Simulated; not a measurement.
C₃H₃F₃ (`F/C=C/C(F)F`). The species carries charge 0 and has multiplicity 1.

Z-matrix (Å, degrees):
```
C
F 1 1.361
F 1 1.357 2 107.4
C 1 1.486 2 110.0 3 -121.5
H 1 1.096 2 107.0 3 115.3
C 4 1.319 1 122.2 2 122.6
H 4 1.084 1 116.9 2 -57.8
F 6 1.330 4 121.7 1 179.8
H 6 1.083 4 125.3 1 -0.1
```

(1) Give the diagnostics of a CCSD(T)/def2-TZVPP run (frozen core). (Best estimate.)

Answers

(1) Computed: T1 = 0.0122, largest single amplitude 0.026, largest double 0.097, (T) share of the correlation energy 3.4 %, 9 CCSD cycles. The RHF solution is stable towards an unrestricted one. T1 lies under the customary mark of 0.02 for closed shells.
